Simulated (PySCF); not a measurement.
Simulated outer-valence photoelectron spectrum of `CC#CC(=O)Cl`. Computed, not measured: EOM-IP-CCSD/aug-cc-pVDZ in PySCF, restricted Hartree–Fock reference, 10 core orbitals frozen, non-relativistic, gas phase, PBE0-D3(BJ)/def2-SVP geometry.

Each root has a Gaussian of 0.8 eV full width with its one-hole share as area; cross sections and vibrations are left out, and the highest printed point is 100.

| ionisation energy (eV) | intensity |
| --- | --- |
| 9.6 | 0 |
| 9.8 | 1 |
| 10.0 | 6 |
| 10.2 | 17 |
| 10.4 | 35 |
| 10.6 | 59 |
| 10.8 | 82 |
| 11.0 | 98 |
| 11.2 | 100 |
| 11.4 | 89 |
| 11.6 | 78 |
| 11.8 | 75 |
| 12.0 | 74 |
| 12.2 | 64 |
| 12.4 | 45 |
| 12.6 | 24 |
| 12.8 | 10 |
| 13.0 | 3 |
| 13.2 | 1 |
| 13.4 | 0 |
| 13.6 | 0 |
| 13.8 | 0 |
| 14.0 | 0 |
| 14.2 | 0 |
| 14.4 | 1 |
| 14.6 | 5 |
| 14.8 | 16 |
| 15.0 | 34 |
| 15.2 | 59 |
| 15.4 | 82 |
| 15.6 | 96 |
| 15.8 | 91 |
| 16.0 | 67 |
| 16.2 | 36 |
| 16.4 | 14 |
| 16.6 | 4 |
| 16.8 | 1 |
| 17.0 | 0 |

Q: Where are the maxima, and how many lines lie under the curve?

A: 2 maxima, at 11.1 and 15.7 eV, from 8 lines. At this width some lines have no maximum of their own.

Q: List the lines with their holes.

A: 
| E (eV) | leading hole (HF orbital) | area | Koopmans (eV) |
| --- | --- | --- | --- |
| 10.68 | HOMO | 0.95 | 11.23 |
| 11.13 | HOMO-1 | 0.96 | 11.41 |
| 11.23 | HOMO-3 | 0.95 | 12.82 |
| 11.84 | HOMO-2 | 0.95 | 12.81 |
| 12.21 | HOMO-4 | 0.95 | 13.31 |
| 15.28 | HOMO-5 | 0.91 | 16.50 |
| 15.71 | HOMO-6 | 0.95 | 16.85 |
| 15.81 | HOMO-7 | 0.94 | 16.98 |

The widest gap, 3.07 eV, lies between 12.21 and 15.28 eV. Only orbitals with −ε under 21 eV, eight at most, were ionised, so the high end of the curve may lack lines.

Run time: the PySCF run behind this (9 atoms in its input) took 6.6 min on one thread of Intel Xeon Platinum 8259CL, with a peak memory of 3 GiB. The host was shared with other jobs.
